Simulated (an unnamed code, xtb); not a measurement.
# Isomers of C5H8S in order of energy

8 gas-phase structures of C5H8S, from a drawn sample of its isomers (lower ones may exist). Each was relaxed with GFN2-xTB; where two conformers were screened, the lower at r2SCAN-D4/def2-SVP is listed:

A. `CCCC=C=S`, a singlet
B. `C=CC(=S)CC`, a singlet
C. `S[C@H]1[C@H]2CC[C@@H]12`, a singlet
D. `S[C@@]12CC[C@@H]1C2`, a singlet
E. `C=CC1CSC1`, a singlet
F. `CC1=CCCS1`, a singlet
G. `C[C@@H]1CCC1=S`, a singlet
H. `C[C@@H]1C=CSC1`, a singlet

Q: Estimate their order in r2SCAN-D4/def2-SVP energy at these geometries, lowest first.

A: Calculated order at r2SCAN-D4/def2-SVP: F (0.0), H (3.6), B (15.3), G (16.8), A (18.7), E (26.0), D (29.2), C (31.7) kcal/mol.

Energies above the lowest of each column, in kcal/mol; the last columns are at B3LYP-D3(BJ)/def2-SVP geometries and were run for some of them only (a dash: not run or not comparable):

```csv
structure,GFN2-xTB,HF/STO-3G,r2SCAN-D4/def2-SVP,B3LYP-D3(BJ)/def2-SVP,CCSD(T)/def2-SVP + ΔMP2/def2-TZVPP
F,0.0,0.0,0.0,0.0,0.0
H,2.1,3.3,3.6,3.0,2.0
B,22.2,53.9,15.3,12.7,14.7
G,10.9,28.1,16.8,16.3,–
A,23.7,45.7,18.7,17.8,–
E,21.7,29.7,26.0,–,–
D,19.5,33.9,29.2,–,–
C,21.7,37.9,31.7,–,–
```

Every level run on F puts it lowest or level with the lowest. Flexible structures stand in one conformer each, not always the lowest. Frequencies (GFN2-xTB) were run for B, F, H alone. ΔMP2 is the change of the MP2 energy from the smaller to the larger basis.

Over these structures GFN2-xTB departs from r2SCAN-D4/def2-SVP by 5.0 kcal/mol on average once a common shift is removed. The r2SCAN-D4/def2-SVP energy: about 1.4 s on a shared host (unnamed code).

Hardware for the timed runs behind this: 2 threads of Intel Xeon 6975P-C (Granite Rapids). The machines were shared, and the unnamed code was a development build.
